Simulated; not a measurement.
Job for the program: R-CCSD(T)/aug-cc-pVDZ on CHN (SMILES C#N).

Input:
```yaml
crystal:
  periodic: [false, false, false]
  atoms:
    - {symbol: C, position_ang: [-0.65061802, 0.13229705, 0.32227154]}
    - {symbol: N, position_ang: [0.47092817, 0.11114744, 0.08739268]}
    - {symbol: H, position_ang: [-1.69294343, 0.15183990, 0.54699430]}
basis:
  gaussian:
    orbitals: aug-cc-pVDZ
magnetization: {spin_polarized: false}
correlation: {method: ccsd_t, electrons: outside_noble_gas}
scf: {lower_state_search: off}
```

Output:

```
WARN dft: RAYON_NUM_THREADS=1 ignored (pool sized by the plan → 1); use --threads N
Functional definition: HF
these checks for a lower state are left out or cut short: stability, starts, cluster_reference, orbital_swaps, neighbouring_geometries, increment
integrals: 0.02 GiB planned
555 factors; integrals over basis functions are off by at most 9.7e-4 eV
mean field: 0.07 GiB planned
mean field evaluation 1: about -2525.6845 eV, gradient 2.8e1 eV
mean field evaluation 2: about -2525.6873 eV, gradient 2.8e1 eV
mean field evaluation 4: about -2527.5827 eV, gradient 2.6e0 eV
mean field evaluation 8: about -2527.6126 eV, gradient 1.2e-4 eV
mean field -2527.61258561 eV, -92.8880492438 hartree, gradient 1.1e-6 eV, S^2 0.000000; 0 other end points of the search recorded, 0 dependent functions left out
2 core orbitals not correlated
reference -2527.61258561 eV, -92.8880492438 hartree; 5, 5 occupied and 48, 48 virtual orbitals, 555 factors
second order -7.96701747 eV of doubles, -0.00000000 eV of singles
coupled cluster: 0.10 GiB planned
cycle   1  -7.85284593 eV  change    1.1e-1 eV  update   7.6e-2
cycle   2  -8.12929273 eV  change   -2.8e-1 eV  update   2.4e-2
cycle   3  -8.19769346 eV  change   -6.8e-2 eV  update   1.2e-2
cycle   4  -8.19916417 eV  change   -1.5e-3 eV  update   3.1e-3
cycle   5  -8.20224652 eV  change   -3.1e-3 eV  update   1.2e-3
cycle   6  -8.20260533 eV  change   -3.6e-4 eV  update   2.6e-4
cycle   7  -8.20263767 eV  change   -3.2e-5 eV  update   6.8e-5
cycle   8  -8.20268197 eV  change   -4.4e-5 eV  update   1.8e-5
cycle   9  -8.20268768 eV  change   -5.7e-6 eV  update   5.5e-6
perturbative correction -0.35768056 eV, -0.0131445182 hartree
Total energy: -2536.17295385 eV, -93.2026369742 hartree
Checks for a lower state left out: stability, starts, cluster_reference, orbital_swaps, neighbouring_geometries, increment
```

The calculation finished and met its thresholds.

Cost: very roughly 0.8 core-seconds.
